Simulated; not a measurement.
A set of related cells and their volume per atom.

Cell A: ZnSnO3 (R3c), 10 atoms in the cell; this is a cell whose start was taken from, or built on, an entry of a structure database, and that this text hasn't matched to a measured one, k-point mesh 8×8×8 on the run's own vectors.
```xyz
10
Lattice="-2.6710 4.6263 0.0000 -5.3420 0.0000 0.0000 -2.6710 1.5421 4.7363" Properties=species:S:1:pos:R:3 pbc="T T T"
Zn    -2.6710     1.5421     0.7096
Zn    -8.0130     4.6263     3.0777
Sn    -2.6710     1.5421     4.7099
Sn    -5.3420     3.0842     2.3417
O     -6.1076     1.4292     1.3577
O     -6.3925     4.5748     1.3577
O     -3.5259     3.2487     1.3577
O     -4.5764     4.5134     3.7259
O     -6.9626     3.0327     3.7259
O     -4.4871     1.7066     3.7259
```

Cell B: ZnSnO3 (R-3), 10 atoms in the cell; this is a cell whose start was taken from, or built on, an entry of a structure database, and that this text hasn't matched to a measured one, k-point mesh 8×8×8 on the run's own vectors.
```yaml
crystal:
  lattice:
    - [-2.68586, 4.65205, 0.00000]
    - [-5.37173, 0.00000, 0.00000]
    - [-2.68586, 1.55068, 4.75932]
  atoms:
    - { symbol: Zn, position: [0.63360, 0.63360, 0.09920] }
    - { symbol: Zn, position: [0.36640, 0.36640, 0.90080] }
    - { symbol: Sn, position: [0.84979, 0.84979, 0.45062] }
    - { symbol: Sn, position: [0.15021, 0.15021, 0.54938] }
    - { symbol: O, position: [0.24009, 0.94953, 0.25574] }
    - { symbol: O, position: [0.75991, 0.05047, 0.74426] }
    - { symbol: O, position: [0.55464, 0.24009, 0.25574] }
    - { symbol: O, position: [0.44536, 0.75991, 0.74426] }
    - { symbol: O, position: [0.94953, 0.55464, 0.25574] }
    - { symbol: O, position: [0.05047, 0.44536, 0.74426] }
```

Plane-wave PAW calculations with the program, its default PAW set. Each column's cells are at rest at that level. The structures are the rest points that the relaxations reached, not proven lowest. The meshes named are those of the closing points.

Values (Å³):

```
system    PBE
------  -----
A       11.71
B       11.89
```

With PBE the value of B exceeds that of A by 0.18 Å³.
